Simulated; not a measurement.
System: rock-salt YN. Method: r²SCAN (plane waves, PAW).

Run with plane-wave cutoff 560 eV, 12×12×12 k mesh, Fermi–Dirac smearing 0.01 eV, scalar-relativistic PAW data made under PBE.

Cell (measured lattice):

```cif
data_NY
_chemical_formula_sum 'Y1 N1'
_space_group_name_H-M_alt 'P 1'
_space_group_IT_number 1
_cell_length_a 3.44856
_cell_length_b 3.44856
_cell_length_c 3.44856
_cell_angle_alpha 60.000
_cell_angle_beta 60.000
_cell_angle_gamma 60.000
loop_
_space_group_symop_operation_xyz
  'x, y, z'
loop_
_atom_site_label
_atom_site_type_symbol
_atom_site_fract_x
_atom_site_fract_y
_atom_site_fract_z
_atom_site_occupancy
Y1 Y 0.00000 0.00000 0.00000 1
N1 N 0.50000 0.50000 0.50000 1
```

Q: Give the computed band gap, smallest direct gap on the k points sampled and Γ–Γ gap.

A: 
band gap: 0.56 eV
smallest direct gap on the k points sampled: 0.95 eV
Γ–Γ gap: 3.57 eV

Note: cell and atoms aren't relaxed at this level (pressure 2.0 GPa).

Spin–orbit coupling is not included.

Computed values are for the static lattice.

The program is a quantum-chemistry and plane-wave code.
